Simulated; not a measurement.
System: H₂O, charge 0, singlet. H2O (SMILES O).
B3LYP-D3(BJ)/def2-TZVP minimum from the program:
```xyz
3

O      0.0070     0.0013     0.1167
H     -0.0500     0.7593    -0.4742
H     -0.0062    -0.7700    -0.4592
```
Charge 0, spin multiplicity 1.

Total energies in hartree. Radicals and triplets start from unrestricted determinants; spin-orbit coupling is neglected. Correlated methods leave the cores frozen. No relativity. Where a partner has so few electrons that a lower coupled-cluster level is exact, that level stands in.

```csv
species,HF/cc-pVTZ,CCSD(T)/cc-pVTZ,HF/cc-pVQZ,CCSD(T)/cc-pVQZ,CCSD(T)/cc-pV5Z,CCSDT(Q)/cc-pV5Z
"1: H2O (oxidane, SMILES O)",-76.05675,-76.33211,-76.06441,-76.35971,-76.36897,-76.36937
2: O (triplet),-74.81176,-74.97396,-74.81729,-74.99357,-75.00011,-75.00049
3: H (doublet),-0.49981,-0.49981,-0.49995,-0.49995,-0.49999,-0.49999
```

### Question
Work out the enthalpy of formation at 298 K (by atomisation, with harmonic B3LYP-D3(BJ) thermal terms and the atoms' measured values of the G2/97 table; no spin-orbit terms) in kcal/mol: take Hartree-Fock from cc-pVQZ, extrapolate the CCSD(T) correlation energy as X^-3 (X = 3, 4), and add CCSDT(Q) - CCSD(T) in cc-pV5Z. The further terms named in the bracket sum to +0.27864 hartree. 1 hartree = 627.51 kcal/mol.

### Answer

Species 1: correlation (64·(-0.29530) - 27·(-0.27536))/37 = -0.30985; step -0.00040; E1 = -76.06441 + (-0.30985) + (-0.00040) = -76.37466
Species 2: correlation (64·(-0.17628) - 27·(-0.16220))/37 = -0.18655; step -0.00038; E2 = -74.81729 + (-0.18655) + (-0.00038) = -75.00422
Species 3: correlation (64·(0.00000) - 27·(0.00000))/37 = 0.00000; step +0.00000; E3 = -0.49995 + (0.00000) + (+0.00000) = -0.49995
+1·E1 -1·E2 -2·E3 +0.27864 = -0.09190 hartree = -57.7 kcal/mol. Measured: -57.8 kcal/mol, -241.8 kJ/mol (Active Thermochemical Tables 1.112 (ions: stationary electron), as tabulated in the package chemicals); atomic spin-orbit terms, which the calculations lack, would raise the computed values. The composite differs from it by +0.1 kcal/mol; core, relativistic and spin-orbit terms are not in it.
